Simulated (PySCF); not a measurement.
# Calibrating a computed adiabatic ionisation energy

Energies: B3LYP-D3(BJ)/ma-def2-TZVP (PySCF, density fitting, integration grid level 2) on PBE0-D3(BJ)/def2-SVP structures. The prefix ma- adds one diffuse s and one diffuse p function on all atoms but H. Zero-point energies come from unscaled PBE0-D3(BJ)/def2-SVP harmonic frequencies.

```json
{"molecule": "methylamine, `CN` (CH5N)", "computed / eV": "8.88", "measured / eV": "8.90"}
{"molecule": "diethyl ether, `CCOCC` (C4H10O)", "computed / eV": "9.16", "measured / eV": "9.51"}
{"molecule": "vinylidene fluoride, `C=C(F)F` (C2H2F2)", "computed / eV": "10.12", "measured / eV": "10.29"}
{"molecule": "`N` (NH3)", "computed / eV": "10.14", "measured / eV": "10.07"}
{"molecule": "hydrogen peroxide, `OO` (H2O2)", "computed / eV": "10.52", "measured / eV": "10.58"}
{"molecule": "methane, `C` (CH4)", "computed / eV": "12.46", "measured / eV": "?"}
{"molecule": "hydrogen fluoride, `F` (HF)", "computed / eV": "16.04", "measured / eV": "16.03"}
```

Question: Fit a straight line to the complete rows and predict the measured value of `C` (CH4).

Answer: measured = 0.322 + 0.9783·computed (6 points, rms 0.13 eV, correlation 0.999). At 12.46 this gives 12.51 eV; the measured value is 12.61 eV, so the fit is off by 0.10.

Measured values: NIST Chemistry WebBook, evaluated or the median of agreeing entries.

(methane) Hardware: 1 thread of Arm Neoverse V1, shared with other jobs. Command: `OMP_NUM_THREADS=1 python redox_run.py task.json out`. Structures, frequencies and single points: 18 s.
